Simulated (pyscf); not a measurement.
## Insertion: HO–As(OH)–OH + SiH₂ [singlet] → HO–SiH₂–As(OH)–OH

Gas phase, singlet surface, charge 0. Bonds broken: O1–As2. Bonds formed: O1–Si8, As2–Si8. Optimised with ωB97X-D3(BJ)/def2-SVP in PySCF.

Transition state (Å):

```xyz
10

O      0.5605    -0.8228    -0.3481
As     1.6159     0.8090     0.5171
O      2.8885    -0.3707     0.9218
O      1.1144     0.8269     2.2263
H      0.8544    -1.4263    -1.0432
H      2.6679    -0.8434     1.7389
H      0.2308     1.2132     2.2960
Si    -0.8024     0.3462    -0.3421
H     -1.9883    -0.4697     0.0994
H     -1.0726     0.5997    -1.8031
```

One imaginary mode, 250i cm⁻¹; descent along it reached the two sides named, in the forms told below.

```
bond     change  reactant side (Å)  saddle  product side
-------  ------  -----------------  ------  ------------
O1–As2   breaks              1.906   2.127           3.0
O1–Si8    forms              1.961   1.796         1.694
As2–Si8   forms                3.1     2.6         2.371
```

Electronic energies relative to the separated reactants (kcal/mol):

```json
[
 {"level": "ωB97X-D3(BJ)/def2-TZVP", "barrier": "-22.8", "reaction energy": "-75.4", "reverse barrier": "52.6"},
 {"level": "PBE/def2-TZVP", "barrier": "-26.1", "reaction energy": "-68.8", "reverse barrier": "42.6"},
 {"level": "r²SCAN/def2-TZVP", "barrier": "-26.8", "reaction energy": "-74.0", "reverse barrier": "47.2"},
 {"level": "B3LYP-D3(BJ)/def2-TZVP", "barrier": "-21.4", "reaction energy": "-69.3", "reverse barrier": "47.9"},
 {"level": "PBE0-D3(BJ)/def2-TZVP", "barrier": "-25.0", "reaction energy": "-72.7", "reverse barrier": "47.7"},
 {"level": "M06-2X/def2-TZVP", "barrier": "-18.9", "reaction energy": "-67.3", "reverse barrier": "48.4"},
 {"level": "ωB97M-D3(BJ)/def2-TZVP", "barrier": "-17.3", "reaction energy": "-66.7", "reverse barrier": "49.4"},
 {"level": "HF/def2-TZVP", "barrier": "-1.9", "reaction energy": "-61.9", "reverse barrier": "60.0"}
]
```

With ωB97M-D3(BJ)/def2-TZVP energies and thermal terms (ideal gas, 1 atm, RRHO with modes under 100 cm⁻¹ raised to 100, one conformer, R ln 2 for chiral ones without a mode under 150 cm⁻¹), in kcal/mol:

| T (K) | ΔH‡ | ΔG‡ | ΔH | ΔG |
|---|---|---|---|---|
| 298 | -15.3 | -3.1 | -63.0 | -50.9 |
| 600 | -15.3 | 9.3 | -62.7 | -38.8 |
| 900 | -14.9 | 21.6 | -62.0 | -27.0 |
| 1200 | -14.5 | 33.7 | -61.0 | -15.5 |

On the reactant side the descent ends in an adduct with a O–Si contact, 25.8 kcal/mol under the separated species and 3.1 kcal/mol under the saddle at ωB97X-D3(BJ)/def2-TZVP. On the product side the descent ends in a point that may be a rotor saddle (no frequency run), 1.5 kcal/mol over the lowest minimum found and 51.1 kcal/mol under the saddle at ωB97X-D3(BJ)/def2-TZVP. At every level shown the saddle lies under the separated reactants, which points to a path from their complex (located at ωB97X-D3(BJ) alone). All levels are single points on the ωB97X-D3(BJ)/def2-SVP geometries; their own saddles were not sought. What is counted as formed (O–Si) is already present as a longer contact in the reactant adduct; forming that adduct is a step of its own. HO–SiH₂–As(OH)–OH lies 11.0 kcal/mol over its isomer HO–As(OH)–O–SiH₃ (electronic energy, ωB97M-D3(BJ)/def2-TZVP). One saddle was located; it need not be the lowest between these sides. Elements up to Kr have no core potential and no relativistic terms here.
